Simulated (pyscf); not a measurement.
**Four-centre exchange: H₂B–CH₃ + SiH₄ -> H₃C–SiH₃ + BH₃**

Gas phase, singlet surface, charge 0. Bonds broken: C1–B2, H6–Si8. Bonds formed: C1–Si8, B2–H6. Structures and frequencies: ωB97X-D3(BJ)/def2-SVP in PySCF. Correlated levels are frozen-core, on RHF or UHF. ΔMP2 is the change of the MP2 total energy from the triple- to the quadruple-zeta basis.

Transition state (Å):

```xyz
12

C     -0.8555    -0.9738     0.2618
B      0.3933     0.3405    -0.4973
H     -0.0695    -1.5789     0.7298
H     -1.0731    -1.3104    -0.7577
H     -1.7761    -1.2219     0.8195
H      1.1069     0.7129     0.4111
H      0.8887    -0.4320    -1.2801
Si    -1.3581     0.8472     0.9611
H     -0.2990     1.2039    -1.0173
H     -2.6538     1.0237     0.2502
H     -0.6870     2.1597     1.0996
H     -1.6177     0.4064     2.3688
```

One imaginary mode, 337i cm⁻¹; descent along it reached the two sides named, in the forms told below.

```json
[
 {"bond": "C1–B2", "change": "breaks", "reactant side (Å)": "1.604", "saddle": "1.966", "product side": "3.0"},
 {"bond": "H6–Si8", "change": "breaks", "reactant side (Å)": "1.619", "saddle": "2.529", "product side": "3.6"},
 {"bond": "C1–Si8", "change": "forms", "reactant side (Å)": "3.3", "saddle": "2.014", "product side": "1.886"},
 {"bond": "B2–H6", "change": "forms", "reactant side (Å)": "1.331", "saddle": "1.214", "product side": "1.206"}
]
```

Electronic energies relative to the separated reactants (eV):

```tsv
level	barrier	reaction energy	reverse barrier
ωB97X-D3(BJ)/def2-TZVP	0.73	+0.11	0.63
PBE/def2-TZVP	0.64	+0.21	0.43
r²SCAN/def2-TZVP	0.70	+0.18	0.52
B3LYP-D3(BJ)/def2-TZVP	0.91	+0.16	0.75
PBE0-D3(BJ)/def2-TZVP	0.62	+0.17	0.45
M06-2X/def2-TZVP	0.75	+0.12	0.62
ωB97M-D3(BJ)/def2-TZVP	0.76	+0.15	0.61
HF/def2-TZVP	1.74	+0.12	1.62
MP2/def2-QZVPP	0.76	+0.11	0.65
CCSD/def2-TZVPP	0.98	+0.13	0.85
CCSD(T)/def2-TZVPP	0.86	+0.13	0.73
CCSD(T)/def2-TZVPP + ΔMP2(QZVPP)	0.84	+0.13	0.71
```

With CCSD(T)/def2-TZVPP + ΔMP2(QZVPP) energies and thermal terms (ideal gas, 1 atm, RRHO with modes under 100 cm⁻¹ raised to 100, one conformer, R ln 2 for rigid chiral ones), in eV:

```csv
T (K),ΔH‡,ΔG‡,ΔH,ΔG
298,0.95,1.41,+0.14,+0.16
600,0.95,1.87,+0.14,+0.19
900,0.96,2.34,+0.15,+0.21
1200,0.98,2.79,+0.14,+0.23
```

On the reactant side the descent ends in an adduct with a B–H, B–Si contact, 0.26 eV under the separated species and 0.99 eV under the saddle at ωB97X-D3(BJ)/def2-TZVP. What is counted as formed (B–H) is already present as a longer contact in the reactant adduct; forming that adduct is a step of its own. This is the saddle that the search found; another between the same sides may lie lower. The CCSD(T) − MP2 part came from the unnamed code, without density fitting, on the same reference.
